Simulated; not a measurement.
Isolated molecules relaxed with PBE0-D4/def2-TZVP; ΔE leaves out vibrations. CBS: MP2 limit from def2 TZ/QZ plus the TZ coupled-cluster correction, frozen cores. This one scheme is used for every species. Functionals use def2-TZVPP. B3LYP here is the variant with VWN-RPA as its local correlation; programs differ in this. One conformer a species, not always the lowest.

Consider the substitution at a C–O bond: `CC(O)(O)F` + `C=N` → `C=NC(C)(O)F` + H₂O.

```json
{"level": "PBE-D4", "ΔE (kJ/mol)": "2.5"}
{"level": "r2SCAN-D4", "ΔE (kJ/mol)": "5.2"}
{"level": "B3LYP-D4", "ΔE (kJ/mol)": "3.7"}
{"level": "r2SCAN", "ΔE (kJ/mol)": "6.5"}
{"level": "PBE0", "ΔE (kJ/mol)": "7.1"}
{"level": "B3LYP", "ΔE (kJ/mol)": "9.9"}
{"level": "MP2/def2-TZVPP", "ΔE (kJ/mol)": "-4.0"}
{"level": "MP2/def2-QZVPP", "ΔE (kJ/mol)": "-6.9"}
```

(1) What does CCSD(T)/CBS give? (An estimate is asked.)

Largest T1 diagnostic among the species: 0.012.

## Answers

(1) Computed: -2.3 kJ/mol. The listed levels differ from it by 4.8, 7.5, 6.0, 8.8, 9.4, 12.2, -1.7, -4.6 kJ/mol.

The D4 term adds −6.2 kJ/mol with B3LYP and −3.6 kJ/mol with PBE0; it sums over pairs of atoms, weighted by their polarisabilities, and B3LYP, whose exchange is more repulsive, gets the larger term. In def2-TZVPP, CCSD(T) changes the Hartree–Fock value by −15.9 kJ/mol (the triples alone add −2.3 kJ/mol) and MP2 changes it by −22.2 kJ/mol.

CCSD(T)/CBS has its own doubt, a few kJ/mol and more with outer-core shells, so smaller differences from it don't rank the levels.

Wall times of runs on species here (3 to 12 atoms): PBE0-D4/def2-TZVPP single point (4 runs), 0.2 to 2.5 s each on 2 to 4 threads; r2SCAN-D4/def2-TZVPP single point (4 runs), 0.45 to 3.5 s each on 2 to 4 threads; CCSD(T)/def2-QZVPP single point (2 runs), 1.4 to 21 s each on 2 threads; CCSD(T)/def2-TZVPP single point (4 runs), 0.3 s to 2.7 min each on 2 to 4 threads. The processor was Arm Neoverse V2 (where recorded). Some hosts were shared, so the times are rough. The program was a development build.
